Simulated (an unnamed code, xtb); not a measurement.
**Isomers of C3H6S in order of energy**

10 gas-phase structures of C3H6S, found in a search over its isomers (lower ones may exist). Each was relaxed with GFN2-xTB; where two conformers were screened, the lower at r2SCAN-D4/def2-SVP//GFN2-xTB is listed:

A. `C/C=C/S`, a singlet
B. `C=CCS`, a singlet
C. `SC1CC1`, a singlet
D. `CCC=S`, a singlet
E. `C/C=C\S`, a singlet
F. `C=C(C)S`, a singlet
G. `C1CSC1`, a singlet
H. `CC(C)=S`, a singlet
I. `C[C@@H]1CS1`, a singlet
J. `C=CSC`, a singlet

Q: Which do you expect lowest at r2SCAN-D4/def2-SVP//GFN2-xTB, and how would the others follow?

A: Calculated order at r2SCAN-D4/def2-SVP//GFN2-xTB: H (0.0), I (13.7), F (24.1), D (28.6), E (29.3), A (29.6), G (41.1), B (45.9), J (50.7), C (55.4) kJ/mol. Less than 1 kcal/mol parts D and E; E and A, so the order within those pairs means little.

Energies above the lowest of each column, in kJ/mol; the last columns are at r2SCAN-D4/def2-SVP geometries and were run for some of them only (a dash: not run or not comparable):

| structure | GFN2-xTB | HF/STO-3G | r2SCAN-D4/def2-SVP//GFN2-xTB | r2SCAN-D4/def2-SVP | CCSD(T)/def2-SVP + ΔMP2/def2-TZVPP |
| --- | --- | --- | --- | --- | --- |
| H | 3.0 | 101.4 | 0.0 | 0.0 | 0.0 |
| I | 0.0 | 60.7 | 13.7 | 13.7 | 10.5 |
| F | 29.8 | 104.4 | 24.1 | 22.7 | 17.0 |
| D | 34.2 | 116.9 | 28.6 | 27.8 | – |
| E | 35.1 | 110.3 | 29.3 | 28.0 | – |
| A | 28.3 | 101.2 | 29.6 | – | – |
| G | 1.9 | 0.0 | 41.1 | – | – |
| B | 54.9 | 134.2 | 45.9 | – | – |
| J | 64.0 | 104.9 | 50.7 | – | – |
| C | 35.8 | 106.4 | 55.4 | – | – |

CCSD(T)/def2-SVP + ΔMP2/def2-TZVPP puts H lowest of those it was run on; GFN2-xTB picks I, HF/STO-3G picks G. Flexible structures stand in one conformer each, not always the lowest. Frequencies (r2SCAN-D4/def2-SVP) were run for F, H, I alone. ΔMP2 is the change of the MP2 energy from the smaller to the larger basis.

Over these structures GFN2-xTB departs from r2SCAN-D4/def2-SVP//GFN2-xTB by 12.6 kJ/mol on average once a common shift is removed. The r2SCAN-D4/def2-SVP//GFN2-xTB energy: about 1.5 s on a shared host (unnamed code, xtb 6.7.1).

Hardware used for the timed runs behind this: one thread of AMD EPYC 9R14 (Zen 4). The machines were shared, and the unnamed code was a development build.
